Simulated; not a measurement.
Consider the substitution at a C–C bond: `CC/C=C(\F)Cl` + `O=CO` → `CCOC=O` + `C=C(F)Cl`.

Computed with an electronic-structure code on PBE0-D4/def2-TZVP structures; ΔE is electronic, products minus reactants. CCSD(T)/CBS is the MP2 limit (def2-TZVPP, def2-QZVPP) plus CCSD(T) − MP2 in def2-TZVPP, frozen cores. This one scheme is used for every species. DFT in def2-TZVPP. B3LYP here is the variant with VWN-RPA as its local correlation; programs differ in this. One conformer a species, not always the lowest.

(1) Is it downhill or uphill in electronic energy at CCSD(T)/CBS, and by how much? (Best estimate.)

(2) What do these levels give: PBE-D4, r2SCAN-D4, PBE0-D4, ωB97X-V, ωB97M-V, PBE, r2SCAN, B3LYP, MP2/def2-TZVPP, SCS-MP2/def2-TZVPP, HF/CBS(def2), MP2/CBS(def2)? (Best estimate.)

Largest T1 diagnostic among the species: 0.016.

## Answers

(1) The calculation gave: Uphill: ΔE = +9.4 kcal/mol.

(2) Computed: PBE-D4 9.4, r2SCAN-D4 8.5, PBE0-D4 9.9, ωB97X-V 8.4, ωB97M-V 8.9, PBE 9.2, r2SCAN 8.4, B3LYP 8.1, MP2/def2-TZVPP 10.5, SCS-MP2/def2-TZVPP 9.5, HF/CBS(def2) 7.4, MP2/CBS(def2) 10.7 kcal/mol.

In def2-TZVPP, CCSD(T) changes the Hartree–Fock value by +1.6 kcal/mol (the triples alone add −0.0 kcal/mol) and MP2 changes it by +3.0 kcal/mol.

Wall times of runs on species here (5 to 12 atoms): PBE-D4/def2-TZVPP single point (4 runs), 1.4 to 2.7 s each on 2 to 4 threads; CCSD(T)/def2-QZVPP single point, 8 min on 2 threads. They ran on AMD EPYC or Arm Neoverse V2 (where recorded). Some hosts were shared, and the program was a development build.
